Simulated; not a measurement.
The input, for the program:

```yaml
crystal:
  periodic: [false, false, false]
  atoms:
    - {symbol: Si, position_ang: [0.000000, -0.103104, 1.700052]}
    - {symbol: Ge, position_ang: [0.000000, 0.022000, -0.689498]}
    - {symbol: H, position_ang: [0.000000, 1.287411, 2.319887]}
basis:
  gaussian: {orbitals: cc-pVTZ}
magnetization: {spin_polarized: false, initial_magnetization: 5}
correlation: {method: fic_mrcisd_q, electrons: outside_noble_gas, active_space: {window: {electrons: 9, orbitals: 9}, shells: [{species: Ge, l: s, shell: 4}, {species: Ge, l: p, shell: 4}, {species: H, l: s, shell: 1}, {species: Si, l: s, shell: 3}, {species: Si, l: p, shell: 3}]}}
```

```sh
$ dft run in.yaml --threads 2 --pin off --events-out ev --progress --plain --max-ram 24576MiB --backend cuda --devices 0, --max-vram 18GiB
```

The program prints:

```
1054 factors; integrals over basis functions are off by at most 2.1e-7 eV
mean field evaluation 1: about -64347.4850 eV, gradient 8.4e0 eV
mean field evaluation 2: about -64347.4890 eV, gradient 8.4e0 eV
mean field evaluation 4: about -64348.7159 eV, gradient 2.0e0 eV
mean field evaluation 8: about -64348.8792 eV, gradient 3.7e-1 eV
mean field evaluation 16: about -64348.8862 eV, gradient 2.2e-6 eV
mean field -64348.88623588 eV, -2364.7779519269 hartree, gradient 2.2e-6 eV, S^2 8.750000; 0 other end points of the search recorded, 0 dependent functions left out
reference -64348.88623588 eV, -2364.7779519269 hartree; 26, 21 occupied and 65, 70 virtual orbitals, 1054 factors
state -64349.74070964 eV, -2364.8093532583 hartree
contracted CI cycle   1: correlation 0.00000000 eV, 0.0000000000 hartree, residual 1.33e1 eV
contracted CI cycle   2: correlation -3.18342653 eV, -0.1169887673 hartree, residual 2.72e0 eV
contracted CI cycle   3: correlation -3.32333256 eV, -0.1221302190 hartree, residual 6.55e-1 eV
contracted CI cycle   4: correlation -3.33070179 eV, -0.1224010333 hartree, residual 1.77e-1 eV
contracted CI cycle   5: correlation -3.33122175 eV, -0.1224201413 hartree, residual 5.19e-2 eV
contracted CI cycle   6: correlation -3.33126495 eV, -0.1224217289 hartree, residual 1.52e-2 eV
contracted CI cycle   7: correlation -3.33126873 eV, -0.1224218678 hartree, residual 4.50e-3 eV
contracted CI cycle   8: correlation -3.33126906 eV, -0.1224218800 hartree, residual 1.34e-3 eV
state -64349.74070964 eV, -2364.8093532583 hartree; corrected -64353.34773713 eV, -2364.9419090736 hartree
Total energy: -64353.34773713 eV, -2364.9419090736 hartree
Checks for a lower state left out: starts, orbital_swaps
```

Ran on 2 threads of AMD EPYC 7R13 with a shared H100 80 GB, shared host: 9.5 s wall, 0.86 GiB peak host memory.
